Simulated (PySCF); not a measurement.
Compound: C4H9 (doublet state).
Numbering: `[CH2:1][CH:2]([CH3:3])[CH3:4]` (hydrogens: H5, H6 on C1; H7 on C2; H8, H9, H10 on C3; H11, H12, H13 on C4)

Cartesian coordinates in Å at the GFN2-xTB level; atoms count from 1:
```
atom  x, y, z in Å
C1     0.0735    1.5366   -0.1000
C2     0.0419    0.0972   -0.4177
C3    -1.2768   -0.5382    0.0796
C4     1.2347   -0.6402    0.1882
H5     0.5956    1.8936    0.7660
H6    -0.5379    2.2261   -0.6495
H7     0.0590   -0.0289   -1.5096
H8    -1.3444   -0.4564    1.1619
H9    -2.1324   -0.0319   -0.3606
H10   -1.3125   -1.5899   -0.1959
H11    2.1673   -0.2191   -0.1802
H12    1.2055   -1.6960   -0.0723
H13    1.2220   -0.5524    1.2724
```

The hyperfine couplings belong to this conformer and change with its torsions.

Computed, not measured: PySCF, UKS B3LYP, pcH-1 on C H, non-relativistic, mean-field spin-orbit, GIAO. Isolated species at its GFN2-xTB geometry, gas phase. A GFN2-xTB geometry isn't a minimum of the functional, and hyperfine couplings can be far from their values at a DFT geometry. No stability test was run, so a lower SCF solution isn't excluded.

Task: What is the g tensor, term by term?

Result: 
| Δg (ppm) | 1 | 2 | 3 |
| --- | --- | --- | --- |
| relativistic mass correction | -139 | -139 | -139 |
| gauge correction | 5 | 38 | 26 |
| orbital Zeeman/spin–orbit | -20 | 512 | 583 |
| total | -155 | 410 | 470 |

So g = 2.00216, 2.00273, 2.00279 and g_iso = 2.00256; the tensor is close to axial: the two nearest values differ by 9 % of g3 − g1. Axes: g2 points within 11° of the C1–C2 bond.

Task: At 94.083 GHz, how far is the centre of the isotropic spectrum from where a free electron (g = 2.002319) resonates?

Result: B = hν/(g μB) with μB/h = 13.99624 MHz/mT gives 3357.12 mT for the free electron and 3356.71 mT at g_iso, 0.41 mT lower.

Task: How much does each term add to the isotropic shift?

Result: The orbital-Zeeman/spin–orbit term 358, the mass correction -139 and the gauge correction 23 ppm, for a total of 242 ppm. The orbital-Zeeman/spin–orbit term is the largest in size. The mass correction is the same along every axis, so the anisotropy comes from the other two: their spans along these axes are 33 (gauge) and 603 ppm (orbital Zeeman/spin–orbit).

Task: What effective moment and Curie constant follow for a powder?

Result: With the mean of g² = 4.0103 and S(S+1) = 0.75: μ_eff = √(⟨g²⟩S(S+1)) = 1.734 μB and χT = 0.12505·⟨g²⟩·S(S+1) = 0.376 cm³ K/mol (cgs; spin-Hamiltonian part alone).

Task: In a frozen sample, at which fields do the three g values resonate at 9.5, 34, 94 and 263 GHz (hyperfine left aside), and which band first spreads them over more than twice a line width of 0.5 mT?

Result: 
| band | GHz | B(g3) mT | B(g2) mT | B(g1) mT | spread mT |
| --- | --- | --- | --- | --- | --- |
| X | 9.5 | 338.90 | 338.91 | 339.01 | 0.11 |
| Q | 34.0 | 1212.92 | 1212.96 | 1213.30 | 0.38 |
| W | 94.0 | 3353.37 | 3353.47 | 3354.41 | 1.05 |
| J | 263.0 | 9382.29 | 9382.57 | 9385.22 | 2.93 |

The spread grows in proportion to the frequency. W band is the first where it exceeds 1.0 mT.

The Mulliken spin populations are largest on C1 (+1.08) and C2 (-0.08). C1 is the only atom above +0.15. The angles at C1 add up to 359.4°, so it is planar; its axial dipolar tensor and the negative couplings of its protons fit spin in a p orbital normal to that plane.

The HOMO–LUMO gaps are 6.87 eV among the α and 7.54 eV among the β orbitals.

Time: 22 s wall (with the writing of density and orbital grids); peak memory 0.67 GiB. Hardware: one thread of an Arm Neoverse V1, shared host with 32 logical CPUs at a one-minute load of 15.
